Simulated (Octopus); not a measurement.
# BF2 (SMILES F[B]F), step by step, part 2 of 3

Octopus 16.4. Earlier steps stand in the parts before.

## Step 3: Energy and forces at UPBE (scalar, in the pseudopotentials, sg15 potentials, box margin 5 angstrom, extra states 0, grid spacing 0.172 angstrom, mix field default) (run 5)

geometry.xyz

```xyz
3

F      0.516700    -1.022667     0.164433
B      0.282600     0.262133     0.185733
F     -0.799300     0.760533    -0.350167
```

Launch:

```bash
$ OMP_NUM_THREADS=1 octopus > gs.log
```

Log:

```text
Version                : 16.4
************************** Calculation Mode **************************
Input: [CalculationMode = gs]
Input: [SpinComponents = polarized]
******************************* Space ********************************
Octopus will run in 3 dimension(s).
Octopus will treat the system as periodic in 0 dimension(s).
Input: [AllElectronType = no]
Input: [PseudopotentialSet = sg15]
Reading Coordinates from geometry.xyz
****************************** Species *******************************
  Species 'F'
    type             : pseudopotential
    file format      : UPF2
    valence charge   : 7.0
    atomic number    :   9
    form on file     : kleinman-bylander
    lmax             : 1
    llocal           : -1
    projectors per l : 2
    total projectors : 4
    application form : kleinman-bylander
    orbitals         :  0
    bound orbitals   :  0
  Species 'B'
    type             : pseudopotential
    file format      : UPF2
    valence charge   : 3.0
    atomic number    :   5
    form on file     : kleinman-bylander
    lmax             : 1
    llocal           : -1
    projectors per l : 2
    total projectors : 4
    application form : kleinman-bylander
    orbitals         :  0
    bound orbitals   :  0
***************************** Symmetries *****************************
Symmetry elements : (C2) 2*(sigma)
Symmetry group    : C2v
Input: [CurvMethod = curv_affine]
Input: [DerivativesStencil = stencil_star]
Input: [SmearingFunction = semiconducting]
Input: [SymmetrizeDensity = no]
******************************* States *******************************
Total electronic charge  =       17.000
Number of states         =        9
States block-size        =        4
************************** Parallelization ***************************
Info: Octopus will run in *serial*
******************************** Grid ********************************
Simulation Box:
  Type = minimum
  Radius  [A] =   5.000
Main mesh:
  Spacing [A] = ( 0.172, 0.172, 0.172)    volume/point [A^3] =      0.00509
  # inner mesh =     141567
  # total mesh =     192036
  Grid Cutoff [eV] =  1271.059107    Grid Cutoff [Ry] =    93.421129
Input: [StatesPack = yes]
Input: [StatesOrthogonalization = cholesky_serial]
Info: the XCFunctional has been selected to match the pseudopotentials
      used in the calculation.
**************************** Theory Level ****************************
Input: [TheoryLevel = kohn_sham]
Exchange-correlation:
  Exchange
    Perdew, Burke & Ernzerhof (GGA)
  Correlation
    Perdew, Burke & Ernzerhof (GGA)
****************************** Hartree *******************************
Input: [DressedOrbitals = no]
The chosen Poisson solver is 'interpolating scaling functions'
Input: [FilterPotentials = filter_TS]
Info: Pseudopotential for F
  Radii for localized parts:
    local part     =  1.2 A
    non-local part =  1.1 A
    orbitals       =  0.0 A
Info: Pseudopotential for B
  Radii for localized parts:
    local part     =  1.1 A
    non-local part =  1.3 A
    orbitals       =  0.0 A
Input: [RelativisticCorrection = non_relativistic]
Input: [DFTULevel = dft_u_none]
Input: [MagneticConstrain = 0]
****************** Approximate memory requirements *******************
Mesh
  global  :       1.5 MiB
  local   :       5.9 MiB
  total   :       7.3 MiB
States
  real    :      26.4 MiB (par_kpoints + par_states + par_domains)
  complex :      52.7 MiB (par_kpoints + par_states + par_domains)
Info: Generating external potential
      done.
Input: [InteractionTiming = timing_exact]
Info: Octopus initialization completed.
Info: Starting calculation mode.
Info: Allocating ground state wave-functions
      Block       1 contains       4 states:       1 -       4
      Block       2 contains       4 states:       5 -       8
      Block       3 contains       1 states:       9 -       9
Info: Ground-state allocation done.
**************************** Eigensolver *****************************
Input: [Eigensolver = cg]
Input: [Preconditioner = pre_filter]
Input: [PreconditionerFilterFactor = 0.5000]
Input: [SubspaceDiagonalization = standard]
Input: [MixField = potential] (what to mix during SCF cycles)
Input: [MixingScheme = broyden]
Info: Mixing uses    4 steps and restarts after   20 steps.
Input: [LCAOStart = lcao_states]
Input: [LCAOScaleFactor = 1.000]
Input: [LCAOMaximumOrbitalRadius = 10.58 A]
** Warning:
**   The are no atomic orbitals available, cannot do LCAO.
Input: [GuessMagnetDensity = ferromagnetic]
Info: Unnormalized total charge =     16.981745
Info: Renormalized total charge =     17.000000
Total Magnetic Moment:
 mz =   0.000000
Local Magnetic Moments (sphere radius [A] =   0.653):
 Ion                    mz
   1         F       0.000000
   2         B       0.000000
   3         F       0.000000
Info: Setting up Hamiltonian.
Orthogonalizing wavefunctions.
Info: Ground-state restart information will be written to 'restart/gs'.
Info: SCF using real wavefunctions.
Info: Starting SCF iteration.
*********************** SCF CYCLE ITER #    1 ************************
 etot  =  1.49330433E+03 abs_ev   =  1.54E+04 rel_ev   =  1.32E+01
 ediff =        5.49E+01 abs_dens =  3.08E+01 rel_dens =  1.81E+00
Converged eigenvectors: 0
#  State  Spin  Eigenvalue [eV]  Occupation    Error
      1    up        6.072749    1.000000   ( 2.0E+00)
      1    dn        6.327884    1.000000   ( 2.1E+00)
      2    up       68.370066    1.000000   ( 3.8E+00)
      2    dn       69.768528    1.000000   ( 3.9E+00)
      3    up       71.939660    1.000000   ( 4.0E+00)
      3    dn       75.282277    1.000000   ( 3.9E+00)
      4    dn       75.836744    1.000000   ( 3.9E+00)
      5    dn       76.207007    1.000000   ( 4.0E+00)
      6    dn       77.320644    1.000000   ( 4.0E+00)
      4    up       77.896727    1.000000   ( 4.0E+00)
      5    up       78.535664    1.000000   ( 4.0E+00)
      6    up       79.418556    1.000000   ( 4.0E+00)
      7    dn       79.930318    1.000000   ( 4.0E+00)
      7    up       80.706168    1.000000   ( 4.0E+00)
      8    dn       81.158250    1.000000   ( 4.0E+00)
      8    up       81.536568    1.000000   ( 4.0E+00)
      9    up       82.427506    1.000000   ( 4.0E+00)
      9    dn       82.537562    0.000000   ( 4.0E+00)
                                                                     ^
Total Magnetic Moment:
 mz =   1.000000
Local Magnetic Moments (sphere radius [A] =   0.653):
 Ion                    mz
   1         F       0.044740
   2         B       0.006268
   3         F       0.011974
*********************** SCF CYCLE ITER #    2 ************************
 etot  = -2.47394850E+03 abs_ev   =  2.24E+03 rel_ev   =  2.09E+00
 ediff =        1.46E+02 abs_dens =  3.20E+01 rel_dens =  1.88E+00
Converged eigenvectors: 0
#  State  Spin  Eigenvalue [eV]  Occupation    Error
      1    up      -83.604535    1.000000   ( 3.4E-01)
      2    up      -82.593340    1.000000   ( 7.8E-01)
      1    dn      -81.625035    1.000000   ( 4.0E-01)
      2    dn      -80.665148    1.000000   ( 6.6E-01)
      3    up      -62.446448    1.000000   ( 5.1E-01)
      4    up      -61.821082    1.000000   ( 5.8E-01)
      3    dn      -61.590032    1.000000   ( 5.9E-01)
      5    up      -61.112839    1.000000   ( 7.2E-01)
      6    up      -60.942064    1.000000   ( 6.7E-01)
      4    dn      -60.098850    1.000000   ( 6.8E-01)
      5    dn      -59.461134    1.000000   ( 6.6E-01)
      7    up      -58.586403    1.000000   ( 6.5E-01)
      8    up      -58.156673    1.000000   ( 7.3E-01)
      6    dn      -57.758992    1.000000   ( 6.8E-01)
      7    dn      -57.355529    1.000000   ( 7.6E-01)
      8    dn      -52.374321    1.000000   ( 8.2E-01)
      9    dn      -33.622082    1.000000   ( 6.3E-01)
      9    up      -33.359997    0.000000   ( 7.9E-01)
                                                                     ^
Total Magnetic Moment:
 mz =  -1.000000
Local Magnetic Moments (sphere radius [A] =   0.653):
 Ion                    mz
   1         F       0.087625
   2         B      -0.463791
   3         F       0.200720
[eigenvalue tables of the cycles between left out]
*********************** SCF CYCLE ITER #    3 ************************
 etot  = -2.20735870E+03 abs_ev   =  2.32E+02 rel_ev   =  2.76E-01
 ediff =        9.80E+00 abs_dens =  1.91E+00 rel_dens =  1.12E-01
*********************** SCF CYCLE ITER #    4 ************************
 etot  = -2.03740042E+03 abs_ev   =  1.13E+02 rel_ev   =  1.55E-01
 ediff =        6.25E+00 abs_dens =  1.18E+00 rel_dens =  6.91E-02
*********************** SCF CYCLE ITER #    5 ************************
 etot  = -1.81163863E+03 abs_ev   =  1.50E+02 rel_ev   =  2.58E-01
 ediff =        8.30E+00 abs_dens =  1.60E+00 rel_dens =  9.42E-02
*********************** SCF CYCLE ITER #    6 ************************
 etot  = -1.73344602E+03 abs_ev   =  4.95E+01 rel_ev   =  9.34E-02
 ediff =        2.87E+00 abs_dens =  7.82E-01 rel_dens =  4.60E-02
*********************** SCF CYCLE ITER #    7 ************************
 etot  = -1.35130792E+03 abs_ev   =  2.58E+02 rel_ev   =  9.50E-01
 ediff =        1.40E+01 abs_dens =  2.42E+00 rel_dens =  1.42E-01
*********************** SCF CYCLE ITER #    8 ************************
 etot  = -1.35770329E+03 abs_ev   =  3.51E+00 rel_ev   =  1.28E-02
 ediff =        2.35E-01 abs_dens =  5.58E-01 rel_dens =  3.28E-02
*********************** SCF CYCLE ITER #    9 ************************
 etot  = -1.37271913E+03 abs_ev   =  7.07E+00 rel_ev   =  2.50E-02
 ediff =        5.52E-01 abs_dens =  1.92E-01 rel_dens =  1.13E-02
*********************** SCF CYCLE ITER #   10 ************************
 etot  = -1.37837979E+03 abs_ev   =  1.65E+00 rel_ev   =  5.81E-03
 ediff =        2.08E-01 abs_dens =  8.47E-02 rel_dens =  4.98E-03
*********************** SCF CYCLE ITER #   11 ************************
 etot  = -1.37865822E+03 abs_ev   =  2.08E+00 rel_ev   =  7.37E-03
 ediff =        1.02E-02 abs_dens =  5.99E-02 rel_dens =  3.52E-03
*********************** SCF CYCLE ITER #   12 ************************
 etot  = -1.37835604E+03 abs_ev   =  9.37E-01 rel_ev   =  3.34E-03
 ediff =        1.11E-02 abs_dens =  2.47E-02 rel_dens =  1.45E-03
*********************** SCF CYCLE ITER #   13 ************************
 etot  = -1.37828811E+03 abs_ev   =  1.32E-01 rel_ev   =  4.69E-04
 ediff =        2.50E-03 abs_dens =  6.53E-03 rel_dens =  3.84E-04
*********************** SCF CYCLE ITER #   14 ************************
 etot  = -1.37802822E+03 abs_ev   =  7.04E-02 rel_ev   =  2.51E-04
 ediff =        9.55E-03 abs_dens =  8.14E-03 rel_dens =  4.79E-04
*********************** SCF CYCLE ITER #   15 ************************
 etot  = -1.37805835E+03 abs_ev   =  4.67E-02 rel_ev   =  1.66E-04
 ediff =        1.11E-03 abs_dens =  2.28E-03 rel_dens =  1.34E-04
*********************** SCF CYCLE ITER #   16 ************************
 etot  = -1.37814954E+03 abs_ev   =  7.77E-02 rel_ev   =  2.77E-04
 ediff =        3.35E-03 abs_dens =  1.18E-03 rel_dens =  6.93E-05
*********************** SCF CYCLE ITER #   17 ************************
 etot  = -1.37824909E+03 abs_ev   =  8.17E-02 rel_ev   =  2.91E-04
 ediff =        3.66E-03 abs_dens =  7.58E-04 rel_dens =  4.46E-05
*********************** SCF CYCLE ITER #   18 ************************
 etot  = -1.37824241E+03 abs_ev   =  9.53E-03 rel_ev   =  3.39E-05
 ediff =        2.46E-04 abs_dens =  3.48E-04 rel_dens =  2.05E-05
*********************** SCF CYCLE ITER #   19 ************************
 etot  = -1.37824202E+03 abs_ev   =  6.13E-04 rel_ev   =  2.18E-06
 ediff =        1.44E-05 abs_dens =  8.48E-05 rel_dens =  4.99E-06
*********************** SCF CYCLE ITER #   20 ************************
 etot  = -1.37824165E+03 abs_ev   =  9.14E-05 rel_ev   =  3.25E-07
 ediff =        1.36E-05 abs_dens =  7.04E-05 rel_dens =  4.14E-06
*********************** SCF CYCLE ITER #   21 ************************
 etot  = -1.37824119E+03 abs_ev   =  6.06E-05 rel_ev   =  2.16E-07
 ediff =        1.67E-05 abs_dens =  4.78E-05 rel_dens =  2.81E-06
*********************** SCF CYCLE ITER #   22 ************************
 etot  = -1.37824115E+03 abs_ev   =  2.19E-05 rel_ev   =  7.81E-08
 ediff =        1.52E-06 abs_dens =  1.49E-05 rel_dens =  8.76E-07
Converged eigenvectors: 0
#  State  Spin  Eigenvalue [eV]  Occupation    Error
      1    dn      -31.720014    1.000000   ( 2.2E-06)
      1    up      -31.606461    1.000000   ( 2.2E-06)
      2    dn      -31.048844    1.000000   ( 1.2E-06)
      2    up      -30.932676    1.000000   ( 1.0E-06)
      3    dn      -14.794053    1.000000   ( 2.2E-06)
      3    up      -14.648467    1.000000   ( 2.5E-06)
      4    dn      -13.780113    1.000000   ( 1.6E-06)
      4    up      -13.600583    1.000000   ( 1.8E-06)
      5    dn      -12.548542    1.000000   ( 2.6E-06)
      6    dn      -12.417603    1.000000   ( 2.3E-06)
      5    up      -12.417163    1.000000   ( 2.9E-06)
      6    up      -11.981097    1.000000   ( 2.1E-06)
      7    dn      -11.125589    1.000000   ( 1.6E-06)
      7    up      -11.112089    1.000000   ( 1.8E-06)
      8    dn      -10.689666    1.000000   ( 7.4E-07)
      8    up      -10.591208    1.000000   ( 6.2E-07)
      9    dn       -5.928376    1.000000   ( 7.5E-07)
      9    up       -3.029445    0.000000   ( 7.3E-07)
                                                              ^
Total Magnetic Moment:
 mz =  -1.000000
Local Magnetic Moments (sphere radius [A] =   0.653):
 Ion                    mz
   1         F      -0.042371
   2         B      -0.187708
   3         F      -0.041766
*********************** SCF CYCLE ITER #   23 ************************
 etot  = -1.37824115E+03 abs_ev   =  1.01E-05 rel_ev   =  3.60E-08
 ediff =        9.48E-09 abs_dens =  5.27E-06 rel_dens =  3.10E-07
Converged eigenvectors: 0
#  State  Spin  Eigenvalue [eV]  Occupation    Error
      1    dn      -31.720016    1.000000   ( 1.8E-06)
      1    up      -31.606460    1.000000   ( 1.8E-06)
      2    dn      -31.048845    1.000000   ( 9.6E-07)
      2    up      -30.932674    1.000000   ( 6.5E-07)
      3    dn      -14.794052    1.000000   ( 1.7E-06)
      3    up      -14.648464    1.000000   ( 1.6E-06)
      4    dn      -13.780113    1.000000   ( 1.4E-06)
      4    up      -13.600580    1.000000   ( 1.6E-06)
      5    dn      -12.548543    1.000000   ( 1.6E-06)
      6    dn      -12.417603    1.000000   ( 1.4E-06)
      5    up      -12.417160    1.000000   ( 1.4E-06)
      6    up      -11.981096    1.000000   ( 1.7E-06)
      7    dn      -11.125590    1.000000   ( 1.4E-06)
      7    up      -11.112086    1.000000   ( 1.6E-06)
      8    dn      -10.689667    1.000000   ( 6.6E-07)
      8    up      -10.591206    1.000000   ( 5.0E-07)
      9    dn       -5.928378    1.000000   ( 2.5E-07)
      9    up       -3.029447    0.000000   ( 5.3E-07)
                                                              ^
Total Magnetic Moment:
 mz =  -1.000000
Local Magnetic Moments (sphere radius [A] =   0.653):
 Ion                    mz
   1         F      -0.042371
   2         B      -0.187708
   3         F      -0.041766
Info: SCF converged in   23 iterations
** Warning:
**   Some of the states are not fully converged!
Info: Number of matrix-vector products:       4984
Octopus emitted 2 warnings.
```

Run time: 44 s. Hardware: 1 thread of Arm Neoverse V1, shared host; peak memory 0.17 GiB.

Run 6 isn't shown in full; the table further down has it.

(Continued in part 3 of 3.)
